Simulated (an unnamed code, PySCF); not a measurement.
How the smallest direct gap on the k points sampled of zinc-blende BP moves with the method

No measured value is used here.

```csv
level (code),value (eV),cell (Å³/atom)
LDA (unnamed code),3.38,11.68
PBE (unnamed code),3.40,11.68
RPBE (unnamed code),3.40,11.68
PBEsol-D3(BJ) (unnamed code),3.41,11.30
r²SCAN-D4 (unnamed code),3.62,11.55
r²SCAN0 (unnamed code),5.08,11.68
Hartree–Fock (unnamed code),10.70,11.68
evGW@PBE (PySCF),4.61 ± 0.05,11.68
G0W0@HSE06 (unnamed code),4.76,11.68
```

At these levels the smallest gap is indirect and lower: LDA 1.18, PBE 1.24, RPBE 1.26, PBEsol-D3(BJ) 1.08, r²SCAN-D4 1.40, r²SCAN0 2.72, Hartree–Fock 7.83, evGW@PBE 2.17, G0W0@HSE06 2.33 eV. Computed values are for a static lattice.  A ± on a computed value is a rough bar: the spread of its extrapolation, a floor set from checks against published values, or a statistical error. G0W0@HSE06: GW on a hybrid start was not checked against another program. Values are at the measured cell; PBEsol-D3(BJ) at the level's own relaxed cell; r²SCAN-D4 at the level's own relaxed cell. Cutoffs and k meshes differ between the levels. The unnamed code's density-functional and Hartree–Fock values are scalar-relativistic unless marked +SOC, with PAW data made under PBE.

The unnamed code is a first-principles code.
